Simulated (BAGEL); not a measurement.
# C2H4N2O (SMILES N=CC(N)=O): levels of theory compared

We compute a comparison of 3 runs (B3LYP/6-31G*, PBE0/6-31G*, RI-MP2/6-31G*) of C2H4N2O. 

The results are computed with BAGEL 1.2.2.

**1. The structure to begin with**

C2H4N2O has 9 atoms, charge 0, and is taken as a singlet. SMILES: `N=CC(N)=O`. The shape is that of a PBE0-D4/def2-TZVP optimisation.

Bond lengths: N1–C2 1.261 Å, C2–C3 1.507 Å, C3–N4 1.343 Å, C3–O5 1.214 Å, N1–H6 1.019 Å, C2–H7 1.094 Å, N4–H8 1.004 Å, N4–H9 1.007 Å. Angles: N1–C2–C3 120.7°, C2–C3–N4 114.2°, C2–C3–O5 120.1°, N4–C3–O5 125.7°, N1–C2–H7 126.0°, C3–C2–H7 113.3°, C2–N1–H6 112.0°, C3–N4–H8 119.7°, C3–N4–H9 118.9°, H8–N4–H9 121.4°.

**2. The energy at B3LYP/6-31G(d) (density fitting with qzvpp-jkfit, spherical functions) (run 1)**

Input file calc.json:

```json
{ "bagel": [

{
  "title": "molecule",
  "basis": "6-31gs.json",
  "df_basis": "qzvpp-jkfit",
  "angstrom": true,
  "geometry": [
    { "atom": "N", "xyz": [   -0.292300,    1.542700,    0.134500 ] },
    { "atom": "C", "xyz": [    0.493900,    0.725400,   -0.417600 ] },
    { "atom": "C", "xyz": [    0.335600,   -0.757700,   -0.205300 ] },
    { "atom": "N", "xyz": [   -0.686900,   -1.091900,    0.599200 ] },
    { "atom": "O", "xyz": [    1.098500,   -1.534800,   -0.742400 ] },
    { "atom": "H", "xyz": [   -0.064800,    2.507900,   -0.098900 ] },
    { "atom": "H", "xyz": [    1.330400,    0.981600,   -1.074500 ] },
    { "atom": "H", "xyz": [   -0.868700,   -2.058900,    0.797400 ] },
    { "atom": "H", "xyz": [   -1.257100,   -0.360600,    0.990500 ] }
  ]
},
{ "title": "ks", "xc_func": "b3lyp" },
{ "title": "print", "file": "orbitals.molden", "orbitals": true }

]}
```

The basis set 6-31G* is read from a file made from the Basis Set Exchange's data (not shown).

Run with:

```
$ BAGEL_NUM_THREADS=1 BAGEL calc.json > calc.out
```

Output:

```text
* using 1 threads per process

  ===============================================================
  ===============================================================

  *** Geometry ***

  { "atom" : "N", "xyz" : [     -0.552367,      2.915280,      0.254168 ] },
  { "atom" : "C", "xyz" : [      0.933336,      1.370807,     -0.789150 ] },
  { "atom" : "C", "xyz" : [      0.634192,     -1.431845,     -0.387961 ] },
  { "atom" : "N", "xyz" : [     -1.298053,     -2.063392,      1.132324 ] },
  { "atom" : "O", "xyz" : [      2.075864,     -2.900352,     -1.402933 ] },
  { "atom" : "H", "xyz" : [     -0.122454,      4.739244,     -0.186894 ] },
  { "atom" : "H", "xyz" : [      2.514092,      1.854955,     -2.030511 ] },
  { "atom" : "H", "xyz" : [     -1.641605,     -3.890757,      1.506868 ] },
  { "atom" : "H", "xyz" : [     -2.375575,     -0.681435,      1.871774 ] },

  Number of auxiliary basis functions:      453

  Since a DF basis is specified, we compute 2- and 3-index integrals:
    o Being stored without compression. Storage requirement is 0.022 GB

  Number of basis functions:       78
  Number of electrons      :       38

    * METHOD: MOLECULE                             0.30

  *** Kohn-Sham DFT ***

    * Removing 17212 points whose weight is below 1.00e-10
    * Grid points: 116942

  === Nuclear Repulsion ===
   164.6604355208

       - DIIS with orbital gradients will be used.

  === KS iteration (b3lyp / 6-31gs.json) ===
      0       -224.58211275          0.14373961           0.48
      1       -188.92917911          0.20543185           0.52
      2       -200.25049058          0.18345166           0.45
      3       -249.35413393          0.17070570           0.44
      4       -262.18740224          0.05421380           0.45
      5       -259.14262231          0.08447253           0.44
      6       -263.12230012          0.02274706           0.45
      7       -262.63182239          0.03946123           0.45
      8       -263.26389737          0.01279923           0.44
      9       -263.32432950          0.00372263           0.44
     10       -263.32685105          0.00292470           0.45
     11       -263.32977321          0.00018527           0.45
     12       -263.32977191          0.00017877           0.44
     13       -263.32978404          0.00005645           0.44
     14       -263.32978509          0.00002873           0.45
     15       -263.32978534          0.00001287           0.47
     16       -263.32978541          0.00000180           0.44
     17       -263.32978541          0.00000214           0.47
     18       -263.32978541          0.00000013           0.44
     19       -263.32978541          0.00000014           0.44
     20       -263.32978541          0.00000004           0.44
     21       -263.32978541          0.00000001           0.44
     22       -263.32978541          0.00000000           0.44
    * SCF iteration converged.

    * Permanent dipole moment:
           (    0.557407,    -0.732591,    -0.381662) a.u.

    * METHOD: KS                                  11.27

    * METHOD: PRINT                                0.01

  ===============================================================
```

Wall time 12 s (1 thread of Intel Xeon Platinum 8259CL at 2.50GHz (Skylake/Cascade Lake), shared host); peak memory 0.42 GiB.

**3. The energy at PBE0/6-31G(d) (density fitting with qzvpp-jkfit, spherical functions) (run 2)**

Input file calc.json:

```json
{ "bagel": [

{
  "title": "molecule",
  "basis": "6-31gs.json",
  "df_basis": "qzvpp-jkfit",
  "angstrom": "true",
  "geometry": [
    { "atom": "N", "xyz": [      -0.292300,       1.542700,       0.134500 ] },
    { "atom": "C", "xyz": [       0.493900,       0.725400,      -0.417600 ] },
    { "atom": "C", "xyz": [       0.335600,      -0.757700,      -0.205300 ] },
    { "atom": "N", "xyz": [      -0.686900,      -1.091900,       0.599200 ] },
    { "atom": "O", "xyz": [       1.098500,      -1.534800,      -0.742400 ] },
    { "atom": "H", "xyz": [      -0.064800,       2.507900,      -0.098900 ] },
    { "atom": "H", "xyz": [       1.330400,       0.981600,      -1.074500 ] },
    { "atom": "H", "xyz": [      -0.868700,      -2.058900,       0.797400 ] },
    { "atom": "H", "xyz": [      -1.257100,      -0.360600,       0.990500 ] }
  ]
},

{ "title": "ks", "xc_func": "pbe0" },

{ "title": "print", "file": "orbitals.molden", "orbitals": "true" }

]}
```

The basis set 6-31G* is read from a file made from the Basis Set Exchange's data (not shown).

Run with:

```
$ BAGEL_NUM_THREADS=1 BAGEL calc.json > calc.out
```

Output:

```text
* using 1 threads per process

  ===============================================================
  ===============================================================

  *** Geometry ***

  { "atom" : "N", "xyz" : [     -0.552367,      2.915280,      0.254168 ] },
  { "atom" : "C", "xyz" : [      0.933336,      1.370807,     -0.789150 ] },
  { "atom" : "C", "xyz" : [      0.634192,     -1.431845,     -0.387961 ] },
  { "atom" : "N", "xyz" : [     -1.298053,     -2.063392,      1.132324 ] },
  { "atom" : "O", "xyz" : [      2.075864,     -2.900352,     -1.402933 ] },
  { "atom" : "H", "xyz" : [     -0.122454,      4.739244,     -0.186894 ] },
  { "atom" : "H", "xyz" : [      2.514092,      1.854955,     -2.030511 ] },
  { "atom" : "H", "xyz" : [     -1.641605,     -3.890757,      1.506868 ] },
  { "atom" : "H", "xyz" : [     -2.375575,     -0.681435,      1.871774 ] },

  Number of auxiliary basis functions:      453

  Since a DF basis is specified, we compute 2- and 3-index integrals:
    o Being stored without compression. Storage requirement is 0.022 GB

  Number of basis functions:       78
  Number of electrons      :       38

    * METHOD: MOLECULE                             0.32

  *** Kohn-Sham DFT ***

    * Removing 17212 points whose weight is below 1.00e-10
    * Grid points: 116942

  === Nuclear Repulsion ===
   164.6604355208

       - DIIS with orbital gradients will be used.

  === KS iteration (pbe0 / 6-31gs.json) ===
      0       -224.28693323          0.14336268           0.44
      1       -189.59627709          0.19941211           0.50
      2       -200.65825167          0.18455913           0.43
      3       -254.61367046          0.12635361           0.43
      4       -260.99902254          0.06701962           0.44
      5       -260.63033453          0.06051864           0.43
      6       -262.70617897          0.02816111           0.43
      7       -260.76708454          0.05898904           0.43
      8       -262.70346485          0.02840086           0.43
      9       -263.03137551          0.00311666           0.44
     10       -263.03347088          0.00262739           0.44
     11       -263.03573806          0.00108964           0.47
     12       -263.03618619          0.00011938           0.46
     13       -263.03619249          0.00003704           0.43
     14       -263.03619295          0.00002040           0.43
     15       -263.03619312          0.00000267           0.43
     16       -263.03619313          0.00000156           0.43
     17       -263.03619313          0.00000055           0.43
     18       -263.03619313          0.00000042           0.43
     19       -263.03619313          0.00000008           0.46
     20       -263.03619313          0.00000010           0.43
     21       -263.03619313          0.00000002           0.43
     22       -263.03619313          0.00000000           0.43
    * SCF iteration converged.

    * Permanent dipole moment:
           (    0.555569,    -0.746832,    -0.379363) a.u.

    * METHOD: KS                                  11.00

    * METHOD: PRINT                                0.01

  ===============================================================
```

Wall time 12 s (1 thread of Intel Xeon Platinum 8259CL at 2.50GHz (Skylake/Cascade Lake), shared host); peak memory 0.42 GiB.

**4. A single-point energy at RI-MP2/6-31G(d) (density fitting with qzvpp-jkfit, spherical functions) (run 3)**

Input file mp2.json:

```json
{ "bagel" : [

{
  "title" : "molecule",
  "basis" : "6-31gs.json",
  "df_basis" : "qzvpp-jkfit",
  "angstrom" : true,
  "geometry" : [
    { "atom" : "N", "xyz" : [      -0.292300,       1.542700,       0.134500 ] },
    { "atom" : "C", "xyz" : [       0.493900,       0.725400,      -0.417600 ] },
    { "atom" : "C", "xyz" : [       0.335600,      -0.757700,      -0.205300 ] },
    { "atom" : "N", "xyz" : [      -0.686900,      -1.091900,       0.599200 ] },
    { "atom" : "O", "xyz" : [       1.098500,      -1.534800,      -0.742400 ] },
    { "atom" : "H", "xyz" : [      -0.064800,       2.507900,      -0.098900 ] },
    { "atom" : "H", "xyz" : [       1.330400,       0.981600,      -1.074500 ] },
    { "atom" : "H", "xyz" : [      -0.868700,      -2.058900,       0.797400 ] },
    { "atom" : "H", "xyz" : [      -1.257100,      -0.360600,       0.990500 ] }
  ]
},

{ "title" : "hf" },

{ "title" : "mp2", "ncore" : 5 }

]}
```

The basis set 6-31G* is read from a file made from the Basis Set Exchange's data (not shown).

Run with:

```
$ BAGEL_NUM_THREADS=1 BAGEL mp2.json > mp2.out
```

Output:

```text
* using 1 threads per process

  ===============================================================
  ===============================================================

  *** Geometry ***

  { "atom" : "N", "xyz" : [     -0.552367,      2.915280,      0.254168 ] },
  { "atom" : "C", "xyz" : [      0.933336,      1.370807,     -0.789150 ] },
  { "atom" : "C", "xyz" : [      0.634192,     -1.431845,     -0.387961 ] },
  { "atom" : "N", "xyz" : [     -1.298053,     -2.063392,      1.132324 ] },
  { "atom" : "O", "xyz" : [      2.075864,     -2.900352,     -1.402933 ] },
  { "atom" : "H", "xyz" : [     -0.122454,      4.739244,     -0.186894 ] },
  { "atom" : "H", "xyz" : [      2.514092,      1.854955,     -2.030511 ] },
  { "atom" : "H", "xyz" : [     -1.641605,     -3.890757,      1.506868 ] },
  { "atom" : "H", "xyz" : [     -2.375575,     -0.681435,      1.871774 ] },

  Number of auxiliary basis functions:      453

  Since a DF basis is specified, we compute 2- and 3-index integrals:
    o Being stored without compression. Storage requirement is 0.022 GB

  Number of basis functions:       78
  Number of electrons      :       38

    * METHOD: MOLECULE                             0.29

  *** RHF ***

  === Nuclear Repulsion ===
   164.6604355208

      * DIIS with orbital gradients will be used.

  === RHF iteration (6-31gs.json) ===
      0       -261.52121031          0.02523288           0.06
      1       -261.70139266          0.01760164           0.06
      2       -261.81441529          0.00241474           0.06
      3       -261.81744793          0.00105311           0.06
      4       -261.81804121          0.00026908           0.06
      5       -261.81813030          0.00016508           0.06
      6       -261.81815661          0.00007244           0.06
      7       -261.81816418          0.00001782           0.06
      8       -261.81816435          0.00000673           0.06
      9       -261.81816437          0.00000273           0.06
     10       -261.81816437          0.00000121           0.06
     11       -261.81816437          0.00000033           0.06
     12       -261.81816437          0.00000016           0.06
     13       -261.81816437          0.00000007           0.06
     14       -261.81816437          0.00000002           0.06
     15       -261.81816437          0.00000001           0.06
    * SCF iteration converged.

    * Permanent dipole moment:
           (    0.555546,    -0.904778,    -0.369585) a.u.

    * METHOD: HF                                   1.10

  *** RHF ***

  === Nuclear Repulsion ===
   164.6604355208

      * DIIS with orbital gradients will be used.

  === RHF iteration (6-31gs.json) ===
      0       -261.81816437          0.00000001           0.06
    * SCF iteration converged.

    * Permanent dipole moment:
           (    0.555546,    -0.904778,    -0.369584) a.u.

  === DF-MP2 calculation ===

    * freezing 5 orbitals
    * 3-index integral transformation done
    * assembly done

      MP2 correlation energy:   -0.7365033352      0.05

      MP2 total energy:       -262.5546677101

    * METHOD: MP2                                  0.19

  ===============================================================
```

Wall time 1.9 s (1 thread of Intel Xeon Platinum 8259CL at 2.50GHz (Skylake/Cascade Lake), shared host); peak memory 0.1 GiB.

**5. All runs side by side**

| run | level | frozen core orbitals | energy (Eh) | dipole moment (D) | HOMO energy (eV) | LUMO energy (eV) | wall time |
| --- | --- | --- | --- | --- | --- | --- | --- |
| 1 | B3LYP/6-31G* (density fitting with qzvpp-jkfit, spherical functions) | – | -263.329785 | 2.53 | -6.85 | -1.44 | 12 s |
| 2 | PBE0/6-31G* (density fitting with qzvpp-jkfit, spherical functions) | – | -263.036193 | 2.55 | -7.18 | -1.26 | 12 s |
| 3 | RI-MP2/6-31G* (density fitting with qzvpp-jkfit, spherical functions) | 5 | -262.554668 | – | – | – | 1.9 s |

**6. Summary of results**

| quantity | value |
| --- | --- |
| run 3: total energy | -262.55467 Eh |
| run 3: correlation energy (5 core orbitals frozen) | -736.5 mEh |

What this shows: Totals of different functionals can't be ranked against each other. All runs together took 26 s, the longest 12 s.
